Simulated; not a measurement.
C4H12Si can be A, `C[Si](C)(C)C`, or B, `CC(C)(C)[SiH3]`.

Isolated molecules relaxed with PBE0-D4/def2-TZVP; ΔE leaves out vibrations. CCSD(T)/CBS adds triple-zeta CCSD(T) − MP2 to the extrapolated MP2 energy (def2 sets, frozen cores). DFT in def2-TZVPP.

A:

Z-matrix (Å, degrees):
```
C
Si 1 1.876
H 1 1.093 2 111.2
H 1 1.093 2 111.2 3 -120.0
H 1 1.093 2 111.2 3 120.0
C 2 1.876 1 109.5 3 60.1
C 2 1.876 1 109.5 3 -59.9
C 2 1.876 1 109.5 3 -180.0
H 6 1.093 2 111.2 1 60.1
H 6 1.094 2 111.2 1 -179.9
H 6 1.093 2 111.2 1 -59.9
H 7 1.093 2 111.2 1 -180.0
H 7 1.094 2 111.2 1 60.0
H 7 1.093 2 111.2 1 -59.9
H 8 1.093 2 111.2 1 60.0
H 8 1.093 2 111.2 1 -180.0
H 8 1.093 2 111.2 1 -60.0
```

B:

Z-matrix (Å, degrees):
```
C
C 1 1.528
H 1 1.094 2 111.8
H 1 1.094 2 111.8 3 121.1
H 1 1.097 2 110.1 3 -119.5
C 2 1.528 1 109.8 3 179.8
C 2 1.528 1 109.8 3 59.1
Si 2 1.892 1 109.2 3 -60.5
H 6 1.094 2 111.8 1 59.1
H 6 1.094 2 111.8 1 -179.8
H 6 1.097 2 110.1 1 -60.4
H 7 1.094 2 111.8 1 -59.1
H 7 1.094 2 111.8 1 179.8
H 7 1.097 2 110.1 1 60.4
H 8 1.490 2 110.4 1 -60.0
H 8 1.490 2 110.4 1 60.0
H 8 1.490 2 110.4 1 180.0
```

(1) Which is lower in electronic energy at CCSD(T)/CBS, and by how much? (Best estimate.)

(2) Give E(B) − E(A) in kcal/mol with PBE-D4, BLYP-D4, PBE0-D4, CCSD(T)/def2-SVP, MP2/def2-TZVPP, ωB97M-V, LDA (SPW92). (An estimate is asked.)

Largest T1 diagnostic: 0.010.

Answers

(1) The calculation gave: A, by 33.0 kcal/mol.

(2) The calculation gave: PBE-D4 33.7, BLYP-D4 33.3, PBE0-D4 34.0, CCSD(T)/def2-SVP 22.9, MP2/def2-TZVPP 32.5, ωB97M-V 34.4, LDA (SPW92) 30.7. None reverses the order clearly.

At CCSD(T), def2-SVP lies −10.2 kcal/mol from the extrapolated value and def2-TZVPP −1.1 kcal/mol. From BLYP to BHLYP (50 % exact exchange), in def2-TZVPP and without D4, E(B) − E(A) moves by −0.9 kcal/mol.

Wall-clock times of runs on species here (17 atoms): BLYP-D4/def2-TZVPP single point (2 runs), 1.9 to 6 s each on 2 to 4 threads, plus one NVIDIA H100 GPU for one of the runs; CCSD(T)/def2-TZVPP single point (2 runs), 11 s to 4.3 min each on 2 to 4 threads, plus one NVIDIA H100 GPU for one of the runs. They ran on AMD EPYC 7R13 or Intel Xeon 6975P-C. The hosts and some GPUs were shared, so the times are rough. The program was a development build.
